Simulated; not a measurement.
# C2H3Si: rigid scan of one bond length in Python

How does the energy of C2H3Si change as one bond is stretched? Aim: a rigid scan of one bond length, for C2H3Si, run from a script.

All numbers are computed with the Python package of the program. Level of theory: PBE+D3(BJ)/def2-SVP.

## Step 1: The system

Bond lengths: C1–C2 1.609 Å, C2–Si3 1.892 Å, Si3–H4 1.393 Å, Si3–H5 1.508 Å, Si3–H6 1.497 Å. Angles: C1–C2–Si3 179.3°, C2–Si3–H4 111.5°, C2–Si3–H5 109.6°, C2–Si3–H6 110.5°, H4–Si3–H5 106.9°, H4–Si3–H6 110.9°, H5–Si3–H6 107.2°.

The script holds or builds the structure itself.

## Step 2: The code

File scan.py:

```python
import dft as az
import numpy as np

GEOMETRY = """
C     1.28570   -2.25080    1.22570
C     0.54700   -0.99570    0.54170
Si   -0.31180    0.47500   -0.28270
H    -1.42910    0.07090   -1.00950
H     0.63200    1.13000   -1.25890
H    -0.68170    1.50660    0.73750
"""

geometry = az.Crystal.molecule()
for line in GEOMETRY.strip().splitlines():
    symbol, *xyz = line.split()
    geometry = geometry.atom(symbol, [float(v) for v in xyz])

symbols = [site.symbol for site in geometry.cartesian_sites]
start = np.array([site.position_ang for site in geometry.cartesian_sites])
axis = (start[4] - start[2]) / np.linalg.norm(start[4] - start[2])
moving = [4]
lengths, energies = [1.327, 1.387, 1.447, 1.508, 1.568, 1.628, 1.688, 1.779], []
for length in lengths:
    xyz = start.copy()
    xyz[moving] += (length - np.linalg.norm(start[4] - start[2])) * axis
    point = az.Crystal.molecule()
    for symbol, place in zip(symbols, xyz):
        point = point.atom(symbol, place.tolist())
    calculation = (
        point.calculation()
        .basis(gaussian="def2-SVP")
        .functional("pbe", dispersion="d3bj")
        .spin("collinear", total=1)
        .accuracy("medium")
    )
    data = calculation.run(threads=1, pin="off").report
    energies.append(data["free_energy_ev"])
    print(f"r = {length:6.3f} A  E = {energies[-1]:.5f} eV  <S^2> = {abs(data['mean_field']['state']['spin_squared']):.3f}")

fit = np.polynomial.Polynomial.fit(lengths, np.array(energies) - min(energies), 4).convert()
roots = [r.real for r in fit.deriv().roots() if abs(r.imag) < 1e-9 and fit.deriv(2)(r.real) > 0]
r_e = min(roots, key=lambda r: abs(r - lengths[int(np.argmin(energies))]))
print(f"minimum of the fit at {r_e:.4f} A, force constant {fit.deriv(2)(r_e):.2f} eV/A^2")
```

## Step 3: The calls as engine input

The engine receives this input (first run):

```yaml
crystal:
  periodic: [false, false, false]
  atoms:
    - { symbol: C, position_ang: [1.2857, -2.2508, 1.2257] }
    - { symbol: C, position_ang: [0.547, -0.9957, 0.5417] }
    - { symbol: Si, position_ang: [-0.3118, 0.475, -0.2827] }
    - { symbol: H, position_ang: [-1.4291, 0.0709, -1.0095] }
    - { symbol: H, position_ang: [0.5189590367794028, 1.0515492361628616, -1.1419784188430313] }
    - { symbol: H, position_ang: [-0.6817, 1.5066, 0.7375] }
accuracy: medium
basis:
  gaussian:
    orbitals: def2-SVP
hamiltonian:
  xc: pbe
  dispersion: d3bj
magnetization:
  spin_polarized: true
  initial_magnetization: 1.0
```

## Step 4: Launch

Launch:

```sh
$ python scan.py
```

Output:

```text
r =  1.327 A  E = -9981.58376 eV  <S^2> = 0.754
r =  1.387 A  E = -9981.79570 eV  <S^2> = 0.754
r =  1.447 A  E = -9981.90706 eV  <S^2> = 0.754
r =  1.508 A  E = -9981.94025 eV  <S^2> = 0.754
r =  1.568 A  E = -9981.91244 eV  <S^2> = 0.754
r =  1.628 A  E = -9981.83924 eV  <S^2> = 0.754
r =  1.688 A  E = -9981.73235 eV  <S^2> = 0.754
r =  1.779 A  E = -9981.52736 eV  <S^2> = 0.754
minimum of the fit at 1.5072 A, force constant 16.72 eV/A^2
```

Wall time 64 s (1 thread of Arm Neoverse V1, shared host); peak memory 0.2 GiB.

## Step 5: What changed from run to run

The engine's inputs for some of the other runs:

Run 5, against run 1:

```diff
@@ -8 +8 @@
-    - { symbol: H, position_ang: [0.5189590367794028, 1.0515492361628616, -1.1419784188430313] }
+    - { symbol: H, position_ang: [0.6698353953806357, 1.1562578766415728, -1.2980342582862645] }
```

Run 6, against run 1:

```diff
@@ -8 +8 @@
-    - { symbol: H, position_ang: [0.5189590367794028, 1.0515492361628616, -1.1419784188430313] }
+    - { symbol: H, position_ang: [0.7073979742855069, 1.182326417839592, -1.336886334496198] }
```

Run 7, against run 1:

```diff
@@ -8 +8 @@
-    - { symbol: H, position_ang: [0.5189590367794028, 1.0515492361628616, -1.1419784188430313] }
+    - { symbol: H, position_ang: [0.7449605531903782, 1.2083949590376113, -1.3757384107061317] }
```

## Step 6: What each run gave

The 8 runs, in the order started:

```
run  distance (Å)  energy from run 4 (eV)  <S²>  SCF cycles  CPU time (s)
  1          1.33                  0.3565  0.75          70           7.2
  2          1.39                  0.1446  0.75          78           8.6
  3          1.45                  0.0332  0.75          78           7.9
  4          1.51                  0.0000  0.75          80           8.1
  5          1.57                  0.0278  0.75          83           7.8
  6          1.63                  0.1010  0.75          82           7.6
  7          1.69                  0.2079  0.75          84           8.1
  8          1.78                  0.4129  0.75          79           7.9
```

## Step 7: Summary of results

| quantity | value |
| --- | --- |
| bond length at the fit's minimum | 1.5072 Å |
| runs compared | 8 |
| range of energy | 0.413 eV |
| lowest point, distance (Å) | 1.51 |

**Reading.** The curve has its lowest point inside the range, at 1.51. The ends stand 0.356 and 0.413 eV above it. The rest of the molecule is held rigid at a force-field or estimated start geometry, and the basis set is modest; single-reference methods fail as a bond breaks. The species is open-shell (spin multiplicity 2).
